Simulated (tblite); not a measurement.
Compound: C5H11P.
Structure used (GFN2-xTB), in Å, numbered top down from 1:
```
atom  x, y, z in Å
C1     3.147   -0.211   -0.906
C2     2.408   -0.234    0.189
C3     1.006   -0.732    0.237
P4    -0.175    0.703    0.491
C5    -1.748   -0.178    0.012
C6    -2.900    0.805   -0.148
H7     4.153    0.173   -0.909
H8     2.775   -0.584   -1.848
H9     2.799    0.149    1.122
H10    0.869   -1.404    1.090
H11    0.747   -1.264   -0.683
H12    0.047    1.265   -0.777
H13   -1.977   -0.894    0.808
H14   -1.593   -0.740   -0.914
H15   -3.064    1.354    0.776
H16   -2.683    1.524   -0.936
H17   -3.818    0.279   -0.405
```

Level: GFN2-xTB in tblite, geometry and Hessian alike; calculated harmonic values, unscaled, isolated species. Errors from tens to a few hundred cm⁻¹ against measured bands are possible. Modes of hydrogen on phosphorus can be 10 to 20 % off. One conformer, not necessarily the lowest.

Harmonic wavenumbers (cm⁻¹): 49.6, 67.2, 89.4, 139.0, 212.3, 260.4, 295.0, 416.9, 590.1, 689.4, 716.9, 728.2, 768.4, 855.9, 886.8, 919.4, 964.8, 1012.0, 1017.2, 1033.9, 1066.0, 1075.7, 1171.3, 1190.9, 1227.1, 1258.0, 1288.8, 1408.3, 1411.8, 1436.0, 1451.6, 1496.5, 1499.7, 1708.9, 2233.9, 2928.6, 2932.2, 2943.2, 2947.0, 3017.6, 3022.0, 3034.2, 3058.1, 3093.4, 3126.6.

A = 8886, B = 1130, C = 1117 MHz; mass 102.060 u (most abundant isotopes); point group C1, symmetry number 1.

**Question.** What is the zero-point energy?

**Answer.** ½Σν̃ = 31370 cm⁻¹ = 89.69 kcal/mol.

**Question.** Give the ideal-gas entropy at 298.15 K and 1 bar in the rigid-rotor, harmonic-oscillator model (classical rotation).

**Answer.** Translation 39.80, rotation 27.75, vibration 24.40: S = 92.0 cal/(mol K).

**Question.** And Cp and H(298.15 K) − H(0)?

**Answer.** Cp = 31.81 cal/(mol K), of which vibrations give 23.86 (their classical limit is 45 R = 89.4); H(298.15 K) − H(0) = 6.04 kcal/mol without the zero-point energy, 3.67 from vibrations.

**Question.** Blend soft modes into free rotors: weight 1/[1 + (100 cm⁻¹/ν̃)⁴] for the oscillator and the rest for a rotor with moment μB/(μ + B), μ = h/(8π²ν), B = 10⁻⁴⁴ kg m². What vibrational entropy results?

**Answer.** 21.90 cal/(mol K) in place of 24.40, which changes −T·S at 298.15 K by +0.75 kcal/mol.

**Question.** Which modes carry the vibrational entropy at 298.15 K?

**Answer.** 49.6 cm⁻¹: 4.83; 67.2 cm⁻¹: 4.23; 89.4 cm⁻¹: 3.67; 139.0 cm⁻¹: 2.82; 212.3 cm⁻¹: 2.02; 260.4 cm⁻¹: 1.66 cal/(mol K); the other 39 give 5.16 together.

**Question.** How do the functions run with temperature in this model?

**Answer.** 
```json
{"T (K)": "50", "S (cal/(mol K))": "56.6", "Cp (cal/(mol K))": "13.1", "H − H(0) (kcal/mol)": "0.51", "G − H(0) (kcal/mol)": "-2.32", "ln q(vib)": "0.53"}
{"T (K)": "100", "S (cal/(mol K))": "67.0", "Cp (cal/(mol K))": "17.3", "H − H(0) (kcal/mol)": "1.27", "G − H(0) (kcal/mol)": "-5.43", "ln q(vib)": "1.71"}
{"T (K)": "373.15", "S (cal/(mol K))": "99.8", "Cp (cal/(mol K))": "38.2", "H − H(0) (kcal/mol)": "8.67", "G − H(0) (kcal/mol)": "-28.57", "ln q(vib)": "7.63"}
{"T (K)": "500", "S (cal/(mol K))": "112.4", "Cp (cal/(mol K))": "48.0", "H − H(0) (kcal/mol)": "14.16", "G − H(0) (kcal/mol)": "-42.03", "ln q(vib)": "10.24"}
{"T (K)": "750", "S (cal/(mol K))": "134.7", "Cp (cal/(mol K))": "61.9", "H − H(0) (kcal/mol)": "28.02", "G − H(0) (kcal/mol)": "-72.99", "ln q(vib)": "15.29"}
{"T (K)": "1000", "S (cal/(mol K))": "153.9", "Cp (cal/(mol K))": "71.3", "H − H(0) (kcal/mol)": "44.74", "G − H(0) (kcal/mol)": "-109.11", "ln q(vib)": "20.07"}
```

q(vib) and H(0) count from the zero-point level.

**Question.** What must be added to the electronic energy to get the Gibbs energy at 298.15 K and 1 bar?

**Answer.** ZPE + [H(298.15 K) − H(0)] − T·S = 89.69 + 6.04 − 27.42 = 68.31 kcal/mol.

Hindered rotation and anharmonicity are outside this model. Other conformers, if any are populated, would add a mixing term that is left out. The structure is chiral; the term R ln 2 for an equal mix with its mirror image is left out.

Hardware: one thread, AMD EPYC 9R45 (x86_64), no GPU, on a shared host. Cost: 0.28 s wall. This covers the Hessian and the dipole derivatives.
